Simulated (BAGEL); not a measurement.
**C3H6 (SMILES C[C]C): UHF/cc-pVDZ (density fitting with qzvpp-jkfit)**

Aim: the energy change on altering one bond length of C3H6 at UHF/cc-pVDZ (density fitting with qzvpp-jkfit), from 2 runs. 

The results are computed with BAGEL 1.2.2.

10 further runs of the same task are left out: 10 set aside as unsound or not needed.

## (1) The structure to begin with

The species is C3H6 (9 atoms), meant as a triplet with charge 0. As SMILES, `C[C]C`. Geometry: relaxed at GFN2-xTB.

Bond lengths: C1–C2 1.452 Å, C2–C3 1.452 Å, C1–H4 1.091 Å, C1–H5 1.101 Å, C1–H6 1.101 Å, C3–H7 1.100 Å, C3–H8 1.092 Å, C3–H9 1.100 Å. Some angles: C1–C2–C3 133.9°, C2–C1–H4 110.5°, C2–C1–H5 111.9°, C2–C1–H6 111.9°, C2–C3–H7 111.9°, C2–C3–H8 110.5°, C2–C3–H9 111.9°, H4–C1–H5 107.4°, H4–C1–H6 107.4°, H5–C1–H6 107.6°.

## (2) The energy at UHF/cc-pVDZ (density fitting with qzvpp-jkfit)

hf.json reads:

```json
{ "bagel" : [

{
  "title" : "molecule",
  "basis" : "cc-pvdz.json",
  "df_basis" : "qzvpp-jkfit",
  "angstrom" : "true",
  "geometry" : [
    { "atom" : "C", "xyz" : [   -0.672380,    0.760400,   -0.868890 ] },
    { "atom" : "C", "xyz" : [   -0.202360,   -0.489230,   -0.298260 ] },
    { "atom" : "C", "xyz" : [    0.646640,   -0.823110,    0.830780 ] },
    { "atom" : "H", "xyz" : [   -1.313920,    0.570240,   -1.731020 ] },
    { "atom" : "H", "xyz" : [    0.160020,    1.393530,   -1.211720 ] },
    { "atom" : "H", "xyz" : [   -1.258780,    1.346350,   -0.144990 ] },
    { "atom" : "H", "xyz" : [    0.231850,   -0.450390,    1.779520 ] },
    { "atom" : "H", "xyz" : [    0.751400,   -1.905740,    0.922400 ] },
    { "atom" : "H", "xyz" : [    1.657520,   -0.402040,    0.722170 ] }
  ]
},
{ "title" : "uhf", "charge" : 0, "nopen" : 2 },
{ "title" : "print", "file" : "orbitals.molden", "orbitals" : "true" }

]}
```

The basis set cc-pVDZ is read from a file made from the Basis Set Exchange's data (not shown).

Run with:

```bash
$ BAGEL_NUM_THREADS=1 BAGEL hf.json > hf.out
```

The log of the run:

```text
* using 1 threads per process

  ===============================================================
  ===============================================================

  *** Geometry ***

  { "atom" : "C", "xyz" : [     -1.270614,      1.436948,     -1.641964 ] },
  { "atom" : "C", "xyz" : [     -0.382405,     -0.924511,     -0.563630 ] },
  { "atom" : "C", "xyz" : [      1.221973,     -1.555452,      1.569947 ] },
  { "atom" : "H", "xyz" : [     -2.482949,      1.077597,     -3.271154 ] },
  { "atom" : "H", "xyz" : [      0.302394,      2.633390,     -2.289819 ] },
  { "atom" : "H", "xyz" : [     -2.378749,      2.544233,     -0.273991 ] },
  { "atom" : "H", "xyz" : [      0.438133,     -0.851114,      3.362805 ] },
  { "atom" : "H", "xyz" : [      1.419940,     -3.601327,      1.743083 ] },
  { "atom" : "H", "xyz" : [      3.132259,     -0.759745,      1.364704 ] },

  Number of auxiliary basis functions:      333

  Since a DF basis is specified, we compute 2- and 3-index integrals:
    o Being stored without compression. Storage requirement is 0.014 GB

  Number of basis functions:       72
  Number of electrons      :       24

    * METHOD: MOLECULE                             0.10

  *** Open-shell HF ***

  === Nuclear Repulsion ===
    68.8152890922

      * DIIS with orbital gradients will be used.

  === UHF iteration (cc-pvdz.json) ===
      0       -116.86104417          0.03042515           0.04
      1       -116.98985107          0.01153132           0.04
      2       -117.00906389          0.00484234           0.04
      3       -117.01243156          0.00170158           0.05
      4       -117.01360265          0.00033204           0.04
      5       -117.01370658          0.00007028           0.04
      6       -117.01371567          0.00002410           0.05
      7       -117.01371733          0.00000903           0.04
      8       -117.01371775          0.00000253           0.04
      9       -117.01371783          0.00000115           0.04
     10       -117.01371786          0.00000041           0.04
     11       -117.01371787          0.00000018           0.04
     12       -117.01371787          0.00000008           0.04
     13       -117.01371787          0.00000003           0.04
     14       -117.01371787          0.00000001           0.04
     15       -117.01371787          0.00000000           0.04
    * SCF iteration converged.

    * S^2 (UHF) is 2.0202

    * Permanent dipole moment:
           (   -0.070976,    -0.171902,    -0.104964) a.u.

    * METHOD: UHF                                  0.77

    * METHOD: PRINT                                0.01

  ===============================================================
```

Run time: 1.1 s. Hardware: 1 thread of Arm Neoverse V2, shared host.

## (3) The distorted shape

calc.json reads:

```json
{ "bagel" : [

{
  "title" : "molecule",
  "basis" : "cc-pvdz.json",
  "df_basis" : "qzvpp-jkfit",
  "angstrom" : true,
  "geometry" : [
    { "atom" : "C", "xyz" : [   -0.703808,    1.085189,   -0.896376 ] },
    { "atom" : "C", "xyz" : [   -0.233788,   -0.164441,   -0.325746 ] },
    { "atom" : "C", "xyz" : [    0.615212,   -0.498321,    0.803294 ] },
    { "atom" : "H", "xyz" : [   -1.345348,    0.895029,   -1.758506 ] },
    { "atom" : "H", "xyz" : [    0.128592,    1.718319,   -1.239206 ] },
    { "atom" : "H", "xyz" : [   -1.290208,    1.671139,   -0.172476 ] },
    { "atom" : "H", "xyz" : [    0.200422,   -0.125601,    1.752034 ] },
    { "atom" : "H", "xyz" : [    0.751400,   -1.905740,    0.922400 ] },
    { "atom" : "H", "xyz" : [    1.626092,   -0.077251,    0.694684 ] }
  ]
},
{
  "title" : "uhf",
  "nopen" : 2
},
{
  "title" : "print",
  "file" : "orbitals.molden",
  "orbitals" : true
}

]}
```

The basis set cc-pVDZ is read from a file made from the Basis Set Exchange's data (not shown).

Run with:

```bash
$ BAGEL_NUM_THREADS=1 BAGEL calc.json > calc.out
```

The log of the run:

```text
* using 1 threads per process

  ===============================================================
  ===============================================================

  *** Geometry ***

  { "atom" : "C", "xyz" : [     -1.330004,      2.050710,     -1.693905 ] },
  { "atom" : "C", "xyz" : [     -0.441795,     -0.310748,     -0.615571 ] },
  { "atom" : "C", "xyz" : [      1.162582,     -0.941690,      1.518006 ] },
  { "atom" : "H", "xyz" : [     -2.542339,      1.691360,     -3.323095 ] },
  { "atom" : "H", "xyz" : [      0.243004,      3.247152,     -2.341760 ] },
  { "atom" : "H", "xyz" : [     -2.438140,      3.157995,     -0.325932 ] },
  { "atom" : "H", "xyz" : [      0.378743,     -0.237351,      3.310864 ] },
  { "atom" : "H", "xyz" : [      1.419940,     -3.601327,      1.743083 ] },
  { "atom" : "H", "xyz" : [      3.072869,     -0.145983,      1.312763 ] },

  Number of auxiliary basis functions:      333

  Since a DF basis is specified, we compute 2- and 3-index integrals:
    o Being stored without compression. Storage requirement is 0.014 GB

  Number of basis functions:       72
  Number of electrons      :       24

    * METHOD: MOLECULE                             0.10

  *** Open-shell HF ***

  === Nuclear Repulsion ===
    67.8067422700

      * DIIS with orbital gradients will be used.

  === UHF iteration (cc-pvdz.json) ===
      0       -116.81844700          0.02984092           0.04
      1       -116.94731716          0.01218506           0.05
      2       -116.96834767          0.00530563           0.05
      3       -116.97231231          0.00178932           0.05
      4       -116.97370124          0.00035761           0.05
      5       -116.97382718          0.00014174           0.05
      6       -116.97385631          0.00004372           0.04
      7       -116.97386754          0.00002425           0.05
      8       -116.97387849          0.00001127           0.05
      9       -116.97388371          0.00000638           0.04
     10       -116.97388640          0.00000266           0.04
     11       -116.97388675          0.00000133           0.04
     12       -116.97388681          0.00000049           0.04
     13       -116.97388681          0.00000027           0.05
     14       -116.97388681          0.00000013           0.05
     15       -116.97388681          0.00000005           0.05
     16       -116.97388681          0.00000003           0.05
     17       -116.97388681          0.00000001           0.05
     18       -116.97388681          0.00000001           0.04
    * SCF iteration converged.

    * S^2 (UHF) is 2.0269

    * Permanent dipole moment:
           (   -0.038494,    -0.326811,    -0.068326) a.u.

    * METHOD: UHF                                  0.93

    * METHOD: PRINT                                0.01

  ===============================================================
```

It took 1.2 s on 1 thread of Arm Neoverse V2, shared host.

## (4) What came out

Level: UHF/cc-pVDZ (density fitting with qzvpp-jkfit).

| quantity | value |
| --- | --- |
| first shape: total energy | -117.01372 Eh |
| first shape: dipole moment | 0.54 D |
| first shape: ⟨S²⟩ | 2.020 |
| distorted shape: total energy | -116.97389 Eh |
| distorted shape: dipole moment | 0.85 D |
| distorted shape: ⟨S²⟩ | 2.027 |
| energy change with the C3–H8 bond stretched from 1.092 to 1.419 Å | 1.084 eV |

What this shows: With the C3–H8 bond stretched from 1.092 to 1.419 Å the energy rises by 1.08 eV (25 kcal/mol). The first shape isn't relaxed at this level, so the change isn't measured from a minimum.
